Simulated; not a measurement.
Born–Oppenheimer molecular dynamics of C$_{4}$H$_{8}$S (13 atoms, charge 0, multiplicity 1). It starts from a relaxed structure.

All numbers below come from RKS B3LYP-D4/STO-3G.

* ensemble: NVE (Milne-controlled integrator)
* time step: 1 fs
* steps asked: 500
* starting velocities drawn for: 1000 K
* masses: H 2.014 u
* seed: 335232

Frames 20 fs apart, positions in Å.

Velocities at 60.0 fs (Å/ps):

```
C -3.35 3.12 -1.38
C 9.73 3.82 6.79
C -8.85 -4.39 -7.17
C -7.24 9.77 1.75
S 3.76 -0.39 -0.05
H -12.51 -1.22 -7.81
H 23.92 -23.54 -11.68
H -14.44 -9.68 10.17
H 4.42 0.81 5.21
H 4.92 2.07 0.16
H -0.09 -32.53 -1.15
H 3.33 15.49 3.42
H -11.63 -18.61 2.58
```

```xyz
13
Properties=species:S:1:pos:R:3 time_fs=60.0 energy_less_start_eV=0.705 T=503
C -0.271 0.486 1.373
C -0.333 -0.022 0.160
C -1.264 0.345 -1.021
C 0.800 -1.078 -0.254
S 2.234 -0.103 -0.755
H -1.016 1.230 1.599
H 0.473 0.032 2.128
H -1.980 -0.476 -1.143
H -1.790 1.267 -0.892
H -0.623 0.516 -1.895
H 0.947 -1.811 0.535
H 0.473 -1.582 -1.091
H 2.096 0.791 0.327
13
Properties=species:S:1:pos:R:3 time_fs=80.0 energy_less_start_eV=0.936 T=340
C -0.336 0.492 1.372
C -0.361 0.007 0.121
C -1.284 0.304 -0.973
C 0.768 -1.026 -0.337
S 2.315 -0.119 -0.738
H -0.994 1.228 1.882
H 0.375 0.287 2.123
H -2.037 -0.501 -1.113
H -1.883 1.241 -0.770
H -0.875 0.356 -1.995
H 0.951 -1.742 0.555
H 0.296 -1.595 -1.292
H 2.333 0.676 0.346
13
Properties=species:S:1:pos:R:3 time_fs=100.0 energy_less_start_eV=0.629 T=557
C -0.397 0.495 1.324
C -0.372 0.007 0.113
C -1.453 0.334 -0.901
C 0.805 -0.960 -0.292
S 2.402 -0.155 -0.761
H -1.196 1.169 1.556
H 0.332 0.271 2.172
H -2.190 -0.476 -1.086
H -2.029 1.217 -0.714
H -0.966 0.406 -1.894
H 0.988 -1.686 0.460
H 0.563 -1.411 -1.184
H 2.479 0.433 0.424
13
Properties=species:S:1:pos:R:3 time_fs=120.0 energy_less_start_eV=0.945 T=335
C -0.491 0.540 1.344
C -0.339 0.015 0.121
C -1.518 0.312 -0.948
C 0.802 -0.916 -0.342
S 2.462 -0.167 -0.764
H -1.394 1.162 1.620
H 0.282 0.318 2.027
H -2.186 -0.544 -0.875
H -2.026 1.167 -0.436
H -1.210 0.676 -1.938
H 0.980 -1.669 0.499
H 0.532 -1.704 -1.200
H 2.823 0.273 0.510
13
Properties=species:S:1:pos:R:3 time_fs=140.0 energy_less_start_eV=0.709 T=501
C -0.465 0.518 1.315
C -0.300 0.040 0.094
C -1.583 0.317 -0.914
C 0.830 -0.866 -0.304
S 2.457 -0.179 -0.775
H -1.295 1.137 1.620
H 0.250 0.334 2.152
H -2.100 -0.675 -1.051
H -2.285 1.091 -0.552
H -1.057 0.628 -1.848
H 0.940 -1.560 0.534
H 0.489 -1.424 -1.134
H 2.788 -0.019 0.572
13
Properties=species:S:1:pos:R:3 time_fs=160.0 energy_less_start_eV=0.582 T=591
C -0.439 0.576 1.368
C -0.386 0.072 0.129
C -1.440 0.274 -0.949
C 0.733 -0.912 -0.318
S 2.427 -0.164 -0.764
H -1.245 1.201 1.863
H 0.364 0.349 2.083
H -1.854 -0.699 -1.232
H -2.233 0.905 -0.526
H -1.113 0.613 -1.941
H 0.983 -1.611 0.490
H 0.459 -1.401 -1.324
H 2.913 -0.083 0.472
13
Properties=species:S:1:pos:R:3 time_fs=180.0 energy_less_start_eV=0.619 T=564
C -0.343 0.580 1.393
C -0.388 0.059 0.151
C -1.387 0.242 -0.932
C 0.784 -0.935 -0.331
S 2.350 -0.142 -0.758
H -1.185 1.257 1.528
H 0.439 0.391 2.106
H -1.793 -0.697 -1.391
H -2.292 0.841 -0.732
H -0.902 0.822 -1.755
H 0.897 -1.782 0.429
H 0.402 -1.418 -1.222
H 2.757 -0.109 0.516
13
Properties=species:S:1:pos:R:3 time_fs=200.0 energy_less_start_eV=0.645 T=546
C -0.341 0.615 1.311
C -0.371 -0.038 0.131
C -1.323 0.299 -0.962
C 0.823 -1.050 -0.323
S 2.293 -0.113 -0.748
H -1.085 1.390 1.650
H 0.443 0.387 2.110
H -1.738 -0.634 -1.345
H -2.169 0.815 -0.498
H -0.893 0.990 -1.702
H 0.947 -1.839 0.415
H 0.330 -1.623 -1.173
H 2.672 0.078 0.591
13
Properties=species:S:1:pos:R:3 time_fs=220.0 energy_less_start_eV=0.626 T=560
C -0.275 0.540 1.307
C -0.297 -0.109 0.094
C -1.380 0.367 -0.966
C 0.745 -1.104 -0.248
S 2.275 -0.104 -0.752
H -0.989 1.353 1.505
H 0.375 0.416 2.130
H -1.740 -0.488 -1.563
H -2.190 0.938 -0.461
H -0.845 0.980 -1.705
H 1.068 -1.714 0.653
H 0.573 -1.653 -1.147
H 2.517 0.377 0.523
13
Properties=species:S:1:pos:R:3 time_fs=240.0 energy_less_start_eV=0.796 T=440
C -0.356 0.530 1.321
C -0.299 -0.102 0.126
C -1.335 0.393 -0.967
C 0.766 -1.055 -0.190
S 2.290 -0.126 -0.775
H -1.051 1.328 1.653
H 0.500 0.066 1.939
H -1.747 -0.469 -1.564
H -2.147 1.000 -0.540
H -0.792 1.003 -1.752
H 1.078 -1.617 0.671
H 0.549 -1.798 -1.038
H 2.236 0.611 0.321
13
Properties=species:S:1:pos:R:3 time_fs=260.0 energy_less_start_eV=0.627 T=559
C -0.391 0.453 1.459
C -0.317 -0.035 0.175
C -1.272 0.395 -1.054
C 0.811 -0.989 -0.229
S 2.300 -0.159 -0.810
H -1.200 1.153 1.689
H 0.297 0.150 2.216
H -1.746 -0.517 -1.395
H -2.101 1.035 -0.679
H -0.733 0.984 -1.786
H 0.919 -1.648 0.716
H 0.458 -1.769 -0.884
H 2.246 0.925 0.010
13
Properties=species:S:1:pos:R:3 time_fs=280.0 energy_less_start_eV=0.659 T=537
C -0.558 0.418 1.455
C -0.360 0.056 0.182
C -1.203 0.391 -0.957
C 0.838 -0.981 -0.138
S 2.336 -0.190 -0.880
H -1.351 1.125 1.807
H 0.068 0.064 2.348
H -1.676 -0.549 -1.342
H -1.952 1.123 -0.695
H -0.485 0.809 -1.725
H 1.126 -1.627 0.662
H 0.389 -1.541 -0.985
H 2.115 1.019 -0.200
```

Of the whole run (500 fs, mean temperature of the second half 500 K): The conserved energy stayed within 0.25 meV per atom of its start (net change -0.057 meV per atom), so the integration is sound. The temperature averaged 0.50 of the 1000 K drawn at the start: a run that starts near a minimum puts about half its kinetic energy into the potential. A run of 0.5 ps of so small a system gives no equilibrium averages. Limits of this set-up: minimal basis.

Time of the run: 16 min on 1 thread of Arm Neoverse V1, on a shared host, peak memory 0.09 GiB.
